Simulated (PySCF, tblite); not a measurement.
# C2H5NS: diradical character, part 2 of 4

tblite 0.8.0 and PySCF 2.14.0. Atoms count from 0.

## 7. Diradical character: HF/def2-SVP, geometry of multiplicity 3

Job settings and geometry (Å):

```
{"job": {"kind": "bs", "xc": "HF", "basis": "def2-SVP", "rks": true, "grid": 1}, "charge": 0, "high_spin_multiplicity": 3}
C      1.078250    -0.317592     0.805908
N      1.735781     0.455060    -0.114043
S     -0.504757    -0.144943     1.397618
C     -1.541538    -0.302683    -0.099231
H      2.421612    -0.039557    -0.677150
H      2.106100     1.347250     0.218922
H     -2.578932    -0.100864     0.205061
H     -1.222185     0.434608    -0.849309
H     -1.467108    -1.319191    -0.510935
```

With the program's defaults for keys left out, this is: HF/def2-SVP high-spin, broken-symmetry and restricted single points, gas phase.

Output:

```text
high-spin state, multiplicity 3
final grid: 72016 points
cycle   1  E = -530.2070020118  dE =  4.946e-01  |g| = 2.845e-01  |ddm| = 2.419e+00
cycle   2  E = -530.2794804117  dE = -7.248e-02  |g| = 1.245e-01  |ddm| = 6.139e-01
cycle   3  E = -530.2937867498  dE = -1.431e-02  |g| = 5.841e-02  |ddm| = 2.041e-01
cycle   4  E = -530.2992678720  dE = -5.481e-03  |g| = 2.530e-02  |ddm| = 1.633e-01
cycle   5  E = -530.3008965156  dE = -1.629e-03  |g| = 1.257e-02  |ddm| = 8.852e-02
cycle   6  E = -530.3013324086  dE = -4.359e-04  |g| = 5.937e-03  |ddm| = 4.863e-02
cycle   7  E = -530.3014094394  dE = -7.703e-05  |g| = 2.280e-03  |ddm| = 2.112e-02
cycle   8  E = -530.3014213888  dE = -1.195e-05  |g| = 8.605e-04  |ddm| = 8.999e-03
cycle   9  E = -530.3014231850  dE = -1.796e-06  |g| = 3.295e-04  |ddm| = 3.823e-03
cycle  10  E = -530.3014234314  dE = -2.464e-07  |g| = 1.356e-04  |ddm| = 1.405e-03
cycle  11  E = -530.3014234729  dE = -4.152e-08  |g| = 5.856e-05  |ddm| = 6.019e-04
cycle  12  E = -530.3014234800  dE = -7.114e-09  |g| = 2.859e-05  |ddm| = 2.000e-04
converged SCF energy = -530.3014234800

broken-symmetry state, M_S = 0, start: spins of the second site flipped
final grid: 34160 points
cycle   1  E = -530.2743522668  dE = -1.101e-02  |g| = 3.829e-02  |ddm| = 1.898e-01
cycle   2  E = -530.2767428162  dE = -2.391e-03  |g| = 2.097e-02  |ddm| = 8.828e-02
cycle   3  E = -530.2781871198  dE = -1.444e-03  |g| = 1.213e-02  |ddm| = 8.516e-02
cycle   4  E = -530.2787915035  dE = -6.044e-04  |g| = 8.135e-03  |ddm| = 5.341e-02
cycle   5  E = -530.2791617004  dE = -3.702e-04  |g| = 5.628e-03  |ddm| = 4.975e-02
cycle   6  E = -530.2793627250  dE = -2.010e-04  |g| = 4.906e-03  |ddm| = 3.219e-02
cycle   7  E = -530.2795774527  dE = -2.147e-04  |g| = 4.249e-03  |ddm| = 3.936e-02
cycle   8  E = -530.2799096267  dE = -3.322e-04  |g| = 3.021e-03  |ddm| = 7.838e-02
cycle   9  E = -530.2800915392  dE = -1.819e-04  |g| = 2.040e-03  |ddm| = 6.960e-02
cycle  10  E = -530.2801431857  dE = -5.165e-05  |g| = 1.242e-03  |ddm| = 3.360e-02
cycle  11  E = -530.2801671010  dE = -2.392e-05  |g| = 5.220e-04  |ddm| = 3.262e-02
cycle  12  E = -530.2801690854  dE = -1.984e-06  |g| = 2.361e-04  |ddm| = 9.791e-03
cycle  13  E = -530.2801692427  dE = -1.573e-07  |g| = 1.123e-04  |ddm| = 1.132e-03
cycle  14  E = -530.2801692699  dE = -2.724e-08  |g| = 4.690e-05  |ddm| = 5.206e-04
cycle  15  E = -530.2801692736  dE = -3.718e-09  |g| = 2.128e-05  |ddm| = 1.995e-04
converged SCF energy = -530.2801692736

<S^2> high spin = 2.0231, broken symmetry = 0.9281
E(HS) - E(BS) = -4664.76 cm-1
J_noodleman = 4664.76 cm-1
J_unprojected = 2332.38 cm-1
J_yamaguchi = 4260.08 cm-1

restricted closed-shell singlet
final grid: 34160 points
cycle   1  E = -530.2469557777  dE = -1.311e-02  |g| = 4.369e-02  |ddm| = 3.100e-01
cycle   2  E = -530.2482150682  dE = -1.259e-03  |g| = 1.751e-02  |ddm| = 1.112e-01
cycle   3  E = -530.2485136701  dE = -2.986e-04  |g| = 7.606e-03  |ddm| = 5.212e-02
cycle   4  E = -530.2485918757  dE = -7.821e-05  |g| = 2.539e-03  |ddm| = 3.512e-02
cycle   5  E = -530.2486024822  dE = -1.061e-05  |g| = 1.271e-03  |ddm| = 1.211e-02
cycle   6  E = -530.2486051411  dE = -2.659e-06  |g| = 7.025e-04  |ddm| = 5.863e-03
cycle   7  E = -530.2486067043  dE = -1.563e-06  |g| = 5.472e-04  |ddm| = 4.889e-03
cycle   8  E = -530.2486077487  dE = -1.044e-06  |g| = 4.108e-04  |ddm| = 3.882e-03
cycle   9  E = -530.2486089569  dE = -1.208e-06  |g| = 2.132e-04  |ddm| = 6.968e-03
cycle  10  E = -530.2486092357  dE = -2.788e-07  |g| = 6.623e-05  |ddm| = 4.016e-03
cycle  11  E = -530.2486092515  dE = -1.575e-08  |g| = 2.212e-05  |ddm| = 9.642e-04
cycle  12  E = -530.2486092521  dE = -6.785e-10  |g| = 7.185e-06  |ddm| = 1.263e-04
converged SCF energy = -530.2486092521
```

Wall time 1.2 s (1 thread of Intel Xeon Platinum 8488C, shared host); peak memory 0.35 GiB.

From this job:

| quantity | value |
| --- | --- |
| J (Yamaguchi) | 4260 cm⁻¹ |
| low less high spin, projected | 24.6 kcal/mol |
| closed shell less high spin (no spin gap: the broken-symmetry state lies far lower) | 33.1 kcal/mol |

## 8. Diradical character: LC-wPBE/def2-SVP, geometry of multiplicity 3

The job, as its differences from that of step 7:

```diff
@@ -1,2 +1,2 @@
-{"job": {"kind": "bs", "xc": "HF", "basis": "def2-SVP", "rks": true, "grid": 1}, "charge": 0, "high_spin_multiplicity": 3}
+{"job": {"kind": "bs", "xc": "LC-wPBE", "basis": "def2-SVP", "rks": true, "grid": 1}, "charge": 0, "high_spin_multiplicity": 3}
 C      1.078250    -0.317592     0.805908
```

Level: LC-wPBE/def2-SVP high-spin, broken-symmetry and restricted single points, gas phase.

Output:

```text
high-spin state, multiplicity 3
final grid: 34160 points
cycle   1  E = -531.6140969088  dE = -1.771e-02  |g| = 4.768e-02  |ddm| = 2.281e-01
cycle   2  E = -531.6156670638  dE = -1.570e-03  |g| = 2.801e-02  |ddm| = 7.873e-02
cycle   3  E = -531.6162066470  dE = -5.396e-04  |g| = 9.588e-03  |ddm| = 3.029e-02
cycle   4  E = -531.6164225101  dE = -2.159e-04  |g| = 4.698e-03  |ddm| = 2.865e-02
cycle   5  E = -531.6164682372  dE = -4.573e-05  |g| = 1.948e-03  |ddm| = 1.381e-02
cycle   6  E = -531.6164797368  dE = -1.150e-05  |g| = 9.153e-04  |ddm| = 8.235e-03
cycle   7  E = -531.6164812541  dE = -1.517e-06  |g| = 2.650e-04  |ddm| = 2.957e-03
cycle   8  E = -531.6164814759  dE = -2.218e-07  |g| = 9.318e-05  |ddm| = 1.233e-03
cycle   9  E = -531.6164815036  dE = -2.776e-08  |g| = 4.114e-05  |ddm| = 4.670e-04
cycle  10  E = -531.6164815078  dE = -4.215e-09  |g| = 1.878e-05  |ddm| = 1.828e-04
converged SCF energy = -531.6164815078

broken-symmetry state, M_S = 0, start: spins of the second site flipped
final grid: 34160 points
cycle   1  E = -531.6021186617  dE = -5.421e-03  |g| = 2.415e-02  |ddm| = 1.387e-01
cycle   2  E = -531.6034415617  dE = -1.323e-03  |g| = 1.333e-02  |ddm| = 7.398e-02
cycle   3  E = -531.6042101828  dE = -7.686e-04  |g| = 9.837e-03  |ddm| = 6.659e-02
cycle   4  E = -531.6045388504  dE = -3.287e-04  |g| = 6.128e-03  |ddm| = 3.887e-02
cycle   5  E = -531.6048746156  dE = -3.358e-04  |g| = 4.092e-03  |ddm| = 5.760e-02
cycle   6  E = -531.6050013731  dE = -1.268e-04  |g| = 3.570e-03  |ddm| = 2.736e-02
cycle   7  E = -531.6051811923  dE = -1.798e-04  |g| = 3.051e-03  |ddm| = 4.431e-02
cycle   8  E = -531.6053316106  dE = -1.504e-04  |g| = 2.608e-03  |ddm| = 4.365e-02
cycle   9  E = -531.6055296292  dE = -1.980e-04  |g| = 1.772e-03  |ddm| = 7.875e-02
cycle  10  E = -531.6056104748  dE = -8.085e-05  |g| = 1.015e-03  |ddm| = 5.615e-02
cycle  11  E = -531.6056338231  dE = -2.335e-05  |g| = 5.330e-04  |ddm| = 3.641e-02
cycle  12  E = -531.6056366593  dE = -2.836e-06  |g| = 2.113e-04  |ddm| = 1.157e-02
cycle  13  E = -531.6056369787  dE = -3.194e-07  |g| = 1.168e-04  |ddm| = 4.974e-03
cycle  14  E = -531.6056370043  dE = -2.556e-08  |g| = 7.610e-05  |ddm| = 7.032e-04
cycle  15  E = -531.6056370182  dE = -1.399e-08  |g| = 2.676e-05  |ddm| = 4.614e-04
cycle  16  E = -531.6056370199  dE = -1.649e-09  |g| = 1.255e-05  |ddm| = 1.159e-04
converged SCF energy = -531.6056370199

<S^2> high spin = 2.0097, broken symmetry = 0.9167
E(HS) - E(BS) = -2380.09 cm-1
J_noodleman = 2380.09 cm-1
J_unprojected = 1190.04 cm-1
J_yamaguchi = 2177.56 cm-1

restricted closed-shell singlet
final grid: 34160 points
cycle   1  E = -531.5810916919  dE = -1.034e-02  |g| = 5.117e-02  |ddm| = 3.059e-01
cycle   2  E = -531.5821504237  dE = -1.059e-03  |g| = 2.307e-02  |ddm| = 1.211e-01
cycle   3  E = -531.5824221291  dE = -2.717e-04  |g| = 1.041e-02  |ddm| = 4.110e-02
cycle   4  E = -531.5825479690  dE = -1.258e-04  |g| = 4.714e-03  |ddm| = 4.080e-02
cycle   5  E = -531.5826047742  dE = -5.681e-05  |g| = 2.955e-03  |ddm| = 3.054e-02
cycle   6  E = -531.5826379480  dE = -3.317e-05  |g| = 2.128e-03  |ddm| = 2.530e-02
cycle   7  E = -531.5826611286  dE = -2.318e-05  |g| = 1.483e-03  |ddm| = 2.478e-02
cycle   8  E = -531.5826746577  dE = -1.353e-05  |g| = 7.240e-04  |ddm| = 2.537e-02
cycle   9  E = -531.5826780034  dE = -3.346e-06  |g| = 2.357e-04  |ddm| = 1.536e-02
cycle  10  E = -531.5826781386  dE = -1.353e-07  |g| = 1.248e-04  |ddm| = 1.934e-03
cycle  11  E = -531.5826781186  dE =  2.006e-08  |g| = 5.916e-05  |ddm| = 1.007e-03
cycle  12  E = -531.5826781212  dE = -2.565e-09  |g| = 1.356e-05  |ddm| = 1.879e-04
converged SCF energy = -531.5826781212
```

Wall time 12 s (1 thread of Intel Xeon Platinum 8488C, shared host); peak memory 0.37 GiB.

Key values:

| quantity | value |
| --- | --- |
| J (Yamaguchi) | 2178 cm⁻¹ |
| low less high spin, projected | 12.5 kcal/mol |
| closed shell less high spin (no spin gap: the broken-symmetry state lies far lower) | 21.2 kcal/mol |

## 9. Diradical character: TPSSh/def2-SVP, geometry of multiplicity 3

The job, as its differences from that of step 8:

```diff
@@ -1,2 +1,2 @@
-{"job": {"kind": "bs", "xc": "LC-wPBE", "basis": "def2-SVP", "rks": true, "grid": 1}, "charge": 0, "high_spin_multiplicity": 3}
+{"job": {"kind": "bs", "xc": "TPSSh", "basis": "def2-SVP", "rks": true, "grid": 2}, "charge": 0, "high_spin_multiplicity": 3}
 C      1.078250    -0.317592     0.805908
```

Method: TPSSh/def2-SVP high-spin, broken-symmetry and restricted single points, gas phase.

Output:

```text
high-spin state, multiplicity 3
final grid: 72016 points
cycle   1  E = -531.8440276012  dE = -1.964e-02  |g| = 7.105e-02  |ddm| = 3.687e-01
cycle   2  E = -531.8426245032  dE =  1.403e-03  |g| = 8.853e-02  |ddm| = 2.009e-01
cycle   3  E = -531.8470533577  dE = -4.429e-03  |g| = 1.677e-02  |ddm| = 1.117e-01
cycle   4  E = -531.8471978910  dE = -1.445e-04  |g| = 5.352e-03  |ddm| = 2.468e-02
cycle   5  E = -531.8472215747  dE = -2.368e-05  |g| = 3.372e-03  |ddm| = 1.203e-02
cycle   6  E = -531.8472289641  dE = -7.389e-06  |g| = 6.267e-04  |ddm| = 6.249e-03
cycle   7  E = -531.8472292854  dE = -3.213e-07  |g| = 2.308e-04  |ddm| = 1.459e-03
cycle   8  E = -531.8472293106  dE = -2.520e-08  |g| = 1.249e-04  |ddm| = 4.252e-04
cycle   9  E = -531.8472293185  dE = -7.898e-09  |g| = 4.715e-05  |ddm| = 2.059e-04
converged SCF energy = -531.8472293185

broken-symmetry state, M_S = 0, start: spins of the second site flipped
final grid: 72016 points
cycle   1  E = -531.8364930147  dE = -6.458e-03  |g| = 2.722e-02  |ddm| = 3.096e-01
cycle   2  E = -531.8367910439  dE = -2.980e-04  |g| = 2.675e-02  |ddm| = 9.422e-02
cycle   3  E = -531.8372501421  dE = -4.591e-04  |g| = 1.281e-02  |ddm| = 6.009e-02
cycle   4  E = -531.8374390892  dE = -1.889e-04  |g| = 5.243e-03  |ddm| = 3.296e-02
cycle   5  E = -531.8375695379  dE = -1.304e-04  |g| = 3.781e-03  |ddm| = 3.708e-02
cycle   6  E = -531.8377538147  dE = -1.843e-04  |g| = 3.002e-03  |ddm| = 6.955e-02
cycle   7  E = -531.8378695876  dE = -1.158e-04  |g| = 2.178e-03  |ddm| = 7.647e-02
cycle   8  E = -531.8378955877  dE = -2.600e-05  |g| = 7.225e-04  |ddm| = 3.898e-02
cycle   9  E = -531.8378985082  dE = -2.921e-06  |g| = 3.148e-04  |ddm| = 1.146e-02
cycle  10  E = -531.8378991582  dE = -6.500e-07  |g| = 1.828e-04  |ddm| = 6.375e-03
cycle  11  E = -531.8378992314  dE = -7.318e-08  |g| = 1.029e-04  |ddm| = 2.713e-03
cycle  12  E = -531.8378992377  dE = -6.304e-09  |g| = 4.779e-05  |ddm| = 2.514e-04
converged SCF energy = -531.8378992377

<S^2> high spin = 2.0079, broken symmetry = 0.9235
E(HS) - E(BS) = -2047.72 cm-1
J_noodleman = 2047.72 cm-1
J_unprojected = 1023.86 cm-1
J_yamaguchi = 1888.25 cm-1

restricted closed-shell singlet
final grid: 72016 points
cycle   1  E = -531.8036760325  dE = -3.370e-04  |g| = 1.849e-01  |ddm| = 1.000e+00
cycle   2  E = -531.7822702013  dE =  2.141e-02  |g| = 3.228e-01  |ddm| = 1.228e+00
cycle   3  E = -531.8147468236  dE = -3.248e-02  |g| = 5.545e-02  |ddm| = 7.141e-01
cycle   4  E = -531.8154238414  dE = -6.770e-04  |g| = 1.904e-02  |ddm| = 6.627e-02
cycle   5  E = -531.8154954957  dE = -7.165e-05  |g| = 7.808e-03  |ddm| = 2.797e-02
cycle   6  E = -531.8155118644  dE = -1.637e-05  |g| = 2.811e-03  |ddm| = 1.179e-02
cycle   7  E = -531.8155137151  dE = -1.851e-06  |g| = 9.447e-04  |ddm| = 3.220e-03
cycle   8  E = -531.8155139281  dE = -2.130e-07  |g| = 4.026e-04  |ddm| = 1.181e-03
cycle   9  E = -531.8155139653  dE = -3.715e-08  |g| = 1.448e-04  |ddm| = 4.136e-04
cycle  10  E = -531.8155139707  dE = -5.483e-09  |g| = 2.551e-05  |ddm| = 1.667e-04
converged SCF energy = -531.8155139707
```

Run time: 17 s. Hardware: 1 thread of Intel Xeon Platinum 8488C, shared host; peak memory 0.44 GiB.

From this job:

| quantity | value |
| --- | --- |
| J (Yamaguchi) | 1888 cm⁻¹ |
| low less high spin, projected | 10.8 kcal/mol |
| closed shell less high spin (no spin gap: the broken-symmetry state lies far lower) | 19.9 kcal/mol |

## 10. Diradical character: CASSCF and SC-NEVPT2/def2-SVP, X2C (2,2) in toluene, geometry of multiplicity 3

The job, as its differences from that of step 9:

```diff
@@ -1,2 +1,2 @@
-{"job": {"kind": "bs", "xc": "TPSSh", "basis": "def2-SVP", "rks": true, "grid": 2}, "charge": 0, "high_spin_multiplicity": 3}
+{"job": {"kind": "cas", "basis": "def2-SVP", "active": "natural", "max": 6, "thr": 0.006, "orbitals": "high", "solvent": "toluene", "x2c": true}, "charge": 0, "high_spin_multiplicity": 3}
 C      1.078250    -0.317592     0.805908
```

With the program's defaults for keys left out, this is: CASSCF and SC-NEVPT2/def2-SVP spin states, scalar X2C, IEF-PCM toluene.

Output:

```text
start orbitals: natural orbitals of the high-spin HF determinant (converged)
active space: 2 electrons in 2 orbitals, 19 closed; orbitals optimised for multiplicities 3
macro   0  E = -531.3171107676  dE =  0.000e+00  |g| = 2.600e-02
macro   1  E = -531.3173369277  dE = -2.262e-04  |g| = 1.376e-02
macro   2  E = -531.3174022951  dE = -6.537e-05  |g| = 6.569e-03
macro   3  E = -531.3174103698  dE = -8.075e-06  |g| = 2.747e-03
macro   4  E = -531.3174126632  dE = -2.293e-06  |g| = 9.525e-04
macro   5  E = -531.3174128751  dE = -2.120e-07  |g| = 4.110e-04
macro   6  E = -531.3174129050  dE = -2.991e-08  |g| = 1.530e-04
CASSCF converged, mean energy = -531.3174129050
2S+1 = 3  root 0  E(CAS) = -531.31741291  E(NEVPT2) = -531.85594201  occupations 1.000 1.000
2S+1 = 1  root 0  E(CAS) = -531.27414603  E(NEVPT2) = -531.82585808  occupations 1.720 0.280
2S+1 = 1  root 1  E(CAS) = -531.23408122  E(NEVPT2) = -531.79926937  occupations 1.150 0.850
2S+1 = 1  root 2  E(CAS) = -531.15277197  E(NEVPT2) = -531.73708465  occupations 1.731 0.269
D(spin-spin) = 0.5986 cm-1, E/D = 0.149
D(spin-orbit) = 0.0645 cm-1, D(total) = 0.6480 cm-1, E/D = 0.132
```

Run time: 2.1 s. Hardware: 1 thread of Intel Xeon Platinum 8488C, shared host; peak memory 0.44 GiB.

The solvent's field is frozen at that of the high-spin determinant; only differences between these total energies have meaning.

J and the spin gap of this run are not to be taken as properties: the orbitals were optimised for multiplicity 3 alone, so the other state lies too high.

## 11. Diradical character: CASSCF and SC-NEVPT2/cc-pVDZ (2,2) in water, geometry of multiplicity 3

The job, as its differences from that of step 10:

```diff
@@ -1,2 +1,2 @@
-{"job": {"kind": "cas", "basis": "def2-SVP", "active": "natural", "max": 6, "thr": 0.006, "orbitals": "high", "solvent": "toluene", "x2c": true}, "charge": 0, "high_spin_multiplicity": 3}
+{"job": {"kind": "cas", "basis": "cc-pVDZ", "active": "natural", "max": 8, "x2c": false, "solvent": "water", "orbitals": "high"}, "charge": 0, "high_spin_multiplicity": 3}
 C      1.078250    -0.317592     0.805908
```

Method: CASSCF and SC-NEVPT2/cc-pVDZ spin states, IEF-PCM water.

Output:

```text
start orbitals: natural orbitals of the high-spin HF determinant (converged)
active space: 2 electrons in 2 orbitals, 19 closed; orbitals optimised for multiplicities 3
macro   0  E = -530.5391702410  dE =  0.000e+00  |g| = 2.662e-02
macro   1  E = -530.5394136186  dE = -2.434e-04  |g| = 1.429e-02
macro   2  E = -530.5394878236  dE = -7.420e-05  |g| = 6.948e-03
macro   3  E = -530.5394975906  dE = -9.767e-06  |g| = 3.086e-03
macro   4  E = -530.5395004807  dE = -2.890e-06  |g| = 1.040e-03
macro   5  E = -530.5395007396  dE = -2.589e-07  |g| = 4.607e-04
macro   6  E = -530.5395007784  dE = -3.886e-08  |g| = 1.756e-04
CASSCF converged, mean energy = -530.5395007784
2S+1 = 3  root 0  E(CAS) = -530.53950078  E(NEVPT2) = -531.08132536  occupations 1.000 1.000
2S+1 = 1  root 0  E(CAS) = -530.49893472  E(NEVPT2) = -531.05474443  occupations 1.743 0.257
2S+1 = 1  root 1  E(CAS) = -530.45751090  E(NEVPT2) = -531.02685027  occupations 1.158 0.842
2S+1 = 1  root 2  E(CAS) = -530.37491219  E(NEVPT2) = -530.96257477  occupations 1.754 0.246
D(spin-spin) = 0.5832 cm-1, E/D = 0.146
D(spin-orbit) = 0.0698 cm-1, D(total) = 0.6365 cm-1, E/D = 0.128
```

It took 2.2 s on 1 thread of Intel Xeon Platinum 8488C, shared host; peak memory 0.44 GiB.

The solvent's field is frozen at that of the high-spin determinant; only differences between these total energies have meaning.

J and the spin gap of this run are not to be taken as properties: the orbitals were optimised for multiplicity 3 alone, so the other state lies too high.

(Continued in part 3 of 4.)
